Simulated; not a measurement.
# C2Si: relaxing the atoms, harmonic vibrations and batch of displaced points, part 2 of 2

Aim: for C2Si, 3 runs in a chain (relaxing the atoms, harmonic vibrations and batch of displaced points).

DFT PBE0, Gaussian basis cc-pV(T+d)Z.

**5. The output, continued**

Output, continued:

```text
Member 8: Atom 0 at     0.000000     0.000000     0.012779 Å, force     0.000000    -0.000000    -0.952949 eV/Å
Member 8: Atom 1 at     0.631467     0.000000     1.708929 Å, force     0.011051     0.000000     0.476475 eV/Å
Member 8: Atom 2 at    -0.631467     0.000000     1.708929 Å, force    -0.011051    -0.000000     0.476475 eV/Å
Member 8: Dipole moment:    -0.000000    -0.000000    -0.441547 e Å
Member 8: Checks for a lower state left out: stability, starts, cluster_reference, orbital_swaps, neighbouring_geometries, increment
Member 10: Total energy: -9941.38097272 eV, -365.3390122373 hartree
Member 10: Atom 0 at    -0.006021     0.000000    -0.006783 Å, force     0.009006    -0.000000     0.397022 eV/Å
Member 10: Atom 1 at     0.638649     0.000000     1.750896 Å, force    -0.035655    -0.000000    -0.207752 eV/Å
Member 10: Atom 2 at    -0.624611     0.000000     1.712569 Å, force     0.026649     0.000000    -0.189270 eV/Å
Member 10: Dipole moment:    -0.032411    -0.000000    -0.503471 e Å
Member 10: Checks for a lower state left out: stability, starts, cluster_reference, orbital_swaps, neighbouring_geometries, increment
Member 9: Total energy: -9941.38097272 eV, -365.3390122373 hartree
Member 9: Atom 0 at     0.006021     0.000000    -0.006783 Å, force    -0.009006     0.000000     0.397022 eV/Å
Member 9: Atom 1 at     0.624611     0.000000     1.712569 Å, force    -0.026649    -0.000000    -0.189270 eV/Å
Member 9: Atom 2 at    -0.638649     0.000000     1.750896 Å, force     0.035655     0.000000    -0.207752 eV/Å
Member 9: Dipole moment:     0.032411     0.000000    -0.503471 e Å
Member 9: Checks for a lower state left out: stability, starts, cluster_reference, orbital_swaps, neighbouring_geometries, increment
Member 11: Total energy: -9941.37969564 eV, -365.3389653057 hartree
Member 11: Atom 0 at     0.006021     0.000000     0.006258 Å, force    -0.039238    -0.000000    -0.505870 eV/Å
Member 11: Atom 1 at     0.624502     0.000000     1.697367 Å, force    -0.007142    -0.000000     0.312102 eV/Å
Member 11: Atom 2 at    -0.638540     0.000000     1.735694 Å, force     0.046380     0.000000     0.193768 eV/Å
Member 11: Dipole moment:     0.032975     0.000000    -0.462523 e Å
Member 11: Checks for a lower state left out: stability, starts, cluster_reference, orbital_swaps, neighbouring_geometries, increment
Member 12: Total energy: -9941.37969564 eV, -365.3389653057 hartree
Member 12: Atom 0 at    -0.006021     0.000000     0.006258 Å, force     0.039238    -0.000000    -0.505870 eV/Å
Member 12: Atom 1 at     0.638540     0.000000     1.735694 Å, force    -0.046380     0.000000     0.193768 eV/Å
Member 12: Atom 2 at    -0.624502     0.000000     1.697367 Å, force     0.007142    -0.000000     0.312102 eV/Å
Member 12: Dipole moment:    -0.032975    -0.000000    -0.462523 e Å
Member 12: Checks for a lower state left out: stability, starts, cluster_reference, orbital_swaps, neighbouring_geometries, increment
Member 13: Total energy: -9941.37734723 eV, -365.3388790031 hartree
Member 13: Atom 0 at     0.000000     0.000000    -0.000240 Å, force     0.000000    -0.000000    -0.007138 eV/Å
Member 13: Atom 1 at     0.638480     0.000000     1.724105 Å, force    -0.991721    -0.000000     0.003569 eV/Å
Member 13: Atom 2 at    -0.638480     0.000000     1.724105 Å, force     0.991721     0.000000     0.003569 eV/Å
Member 13: Dipole moment:     0.000000     0.000000    -0.477511 e Å
Member 13: Checks for a lower state left out: stability, starts, cluster_reference, orbital_swaps, neighbouring_geometries, increment
Member 14: Total energy: -9941.37695335 eV, -365.3388645283 hartree
Member 14: Atom 0 at     0.000000     0.000000    -0.000286 Å, force     0.000000     0.000000     0.008788 eV/Å
Member 14: Atom 1 at     0.624671     0.000000     1.724158 Å, force     1.077291    -0.000000    -0.004394 eV/Å
Member 14: Atom 2 at    -0.624671     0.000000     1.724158 Å, force    -1.077291     0.000000    -0.004394 eV/Å
Member 14: Dipole moment:     0.000000     0.000000    -0.487869 e Å
Member 14: Checks for a lower state left out: stability, starts, cluster_reference, orbital_swaps, neighbouring_geometries, increment
Member 15: Total energy: -9941.35726734 eV, -365.3381410809 hartree
Member 15: Atom 0 at     0.000000     0.000000    -0.000217 Å, force    -0.000000     0.000000    -0.012851 eV/Å
Member 15: Atom 1 at     0.645384     0.000000     1.724078 Å, force    -1.903683     0.000000     0.006425 eV/Å
Member 15: Atom 2 at    -0.645384     0.000000     1.724078 Å, force     1.903683    -0.000000     0.006425 eV/Å
Member 15: Dipole moment:    -0.000000    -0.000000    -0.472364 e Å
Member 15: Checks for a lower state left out: stability, starts, cluster_reference, orbital_swaps, neighbouring_geometries, increment
Member 17: Total energy: -9941.37618152 eV, -365.3388361639 hartree
Member 17: Atom 0 at     0.006021     0.000000    -0.000240 Å, force    -0.018428    -0.000000    -0.047605 eV/Å
Member 17: Atom 1 at     0.631461     0.000000     1.704941 Å, force    -1.008979     0.000000     0.079734 eV/Å
Member 17: Atom 2 at    -0.645499     0.000000     1.743268 Å, force     1.027407     0.000000    -0.032129 eV/Å
Member 17: Dipole moment:     0.032238    -0.000000    -0.477832 e Å
Member 17: Checks for a lower state left out: stability, starts, cluster_reference, orbital_swaps, neighbouring_geometries, increment
Member 16: Total energy: -9941.35411444 eV, -365.3380252137 hartree
Member 16: Atom 0 at     0.000000     0.000000    -0.000308 Å, force     0.000000     0.000000     0.019049 eV/Å
Member 16: Atom 1 at     0.617767     0.000000     1.724185 Å, force     2.246365     0.000000    -0.009524 eV/Å
Member 16: Atom 2 at    -0.617767     0.000000     1.724185 Å, force    -2.246365    -0.000000    -0.009524 eV/Å
Member 16: Dipole moment:     0.000000    -0.000000    -0.493068 e Å
Member 16: Checks for a lower state left out: stability, starts, cluster_reference, orbital_swaps, neighbouring_geometries, increment
Member 18: Total energy: -9941.37618152 eV, -365.3388361639 hartree
Member 18: Atom 0 at    -0.006021     0.000000    -0.000240 Å, force     0.018428     0.000000    -0.047605 eV/Å
Member 18: Atom 1 at     0.645499     0.000000     1.743268 Å, force    -1.027407     0.000000    -0.032129 eV/Å
Member 18: Atom 2 at    -0.631461     0.000000     1.704941 Å, force     1.008979    -0.000000     0.079734 eV/Å
Member 18: Dipole moment:    -0.032238     0.000000    -0.477832 e Å
Member 18: Checks for a lower state left out: stability, starts, cluster_reference, orbital_swaps, neighbouring_geometries, increment
Member 19: Total energy: -9941.37664516 eV, -365.3388532026 hartree
Member 19: Atom 0 at     0.006021     0.000000    -0.000286 Å, force    -0.028575    -0.000000    -0.032795 eV/Å
Member 19: Atom 1 at     0.617652     0.000000     1.704994 Å, force     1.055982     0.000000     0.024224 eV/Å
Member 19: Atom 2 at    -0.631690     0.000000     1.743322 Å, force    -1.027407    -0.000000     0.008571 eV/Å
Member 19: Dipole moment:     0.033146    -0.000000    -0.488238 e Å
Member 19: Checks for a lower state left out: stability, starts, cluster_reference, orbital_swaps, neighbouring_geometries, increment
Member 20: Total energy: -9941.37664516 eV, -365.3388532026 hartree
Member 20: Atom 0 at    -0.006021     0.000000    -0.000286 Å, force     0.028575    -0.000000    -0.032795 eV/Å
Member 20: Atom 1 at     0.631690     0.000000     1.743322 Å, force     1.027407    -0.000000     0.008571 eV/Å
Member 20: Atom 2 at    -0.617652     0.000000     1.704994 Å, force    -1.055982     0.000000     0.024224 eV/Å
Member 20: Dipole moment:    -0.033146     0.000000    -0.488238 e Å
Member 20: Checks for a lower state left out: stability, starts, cluster_reference, orbital_swaps, neighbouring_geometries, increment
Member 21: Total energy: -9941.37425827 eV, -365.3387654861 hartree
Member 21: Atom 0 at     0.000000     0.000000    -0.006761 Å, force     0.000000     0.000000     0.425012 eV/Å
Member 21: Atom 1 at     0.638534     0.000000     1.731706 Å, force    -0.992338     0.000000    -0.212506 eV/Å
Member 21: Atom 2 at    -0.638534     0.000000     1.731706 Å, force     0.992338    -0.000000    -0.212506 eV/Å
Member 21: Dipole moment:    -0.000000     0.000000    -0.497882 e Å
Member 21: Checks for a lower state left out: stability, starts, cluster_reference, orbital_swaps, neighbouring_geometries, increment
Member 23: Total energy: -9941.37381566 eV, -365.3387492203 hartree
Member 23: Atom 0 at     0.000000     0.000000    -0.006806 Å, force     0.000000     0.000000     0.447779 eV/Å
Member 23: Atom 1 at     0.624726     0.000000     1.731759 Å, force     1.078305     0.000000    -0.223889 eV/Å
Member 23: Atom 2 at    -0.624726     0.000000     1.731759 Å, force    -1.078305    -0.000000    -0.223889 eV/Å
Member 23: Dipole moment:    -0.000000     0.000000    -0.508457 e Å
Member 23: Checks for a lower state left out: stability, starts, cluster_reference, orbital_swaps, neighbouring_geometries, increment
Member 22: Total energy: -9941.37414738 eV, -365.3387614109 hartree
Member 22: Atom 0 at     0.000000     0.000000     0.006281 Å, force     0.000000    -0.000000    -0.465812 eV/Å
Member 22: Atom 1 at     0.638425     0.000000     1.716504 Å, force    -0.987282     0.000000     0.232906 eV/Å
Member 22: Atom 2 at    -0.638425     0.000000     1.716504 Å, force     0.987282    -0.000000     0.232906 eV/Å
Member 22: Dipole moment:    -0.000000    -0.000000    -0.457079 e Å
Member 22: Checks for a lower state left out: stability, starts, cluster_reference, orbital_swaps, neighbouring_geometries, increment
Member 24: Total energy: -9941.37370201 eV, -365.3387450438 hartree
Member 24: Atom 0 at     0.000000     0.000000     0.006235 Å, force     0.000000    -0.000000    -0.457273 eV/Å
Member 24: Atom 1 at     0.624617     0.000000     1.716557 Å, force     1.079903    -0.000000     0.228636 eV/Å
Member 24: Atom 2 at    -0.624617     0.000000     1.716557 Å, force    -1.079903    -0.000000     0.228636 eV/Å
Member 24: Dipole moment:     0.000000     0.000000    -0.467223 e Å
Member 24: Checks for a lower state left out: stability, starts, cluster_reference, orbital_swaps, neighbouring_geometries, increment
```

Run time: 22 s. Hardware: 4 threads of Intel Xeon 6975P-C (Granite Rapids), shared host; peak memory 0.68 GiB.

**6. The runs side by side**

This closing draws on all 2 parts.

```
step  energy above the lowest (eV)  charge  2S+1 typed  ⟨S²⟩  dipole (D)   time
   2                         0.000       0           1  0.00        2.32  5.4 s
   3                         0.000       0           1  0.00        2.32  6.5 s
   4                         0.000       0           1  0.00        2.32   22 s
```

| quantity | value |
| --- | --- |
| harmonic frequencies (step 3) | 191 to 1842 cm⁻¹ |
| zero-point energy (step 3) | 0.177 eV |

In words: In step 3 all modes are real: a minimum.
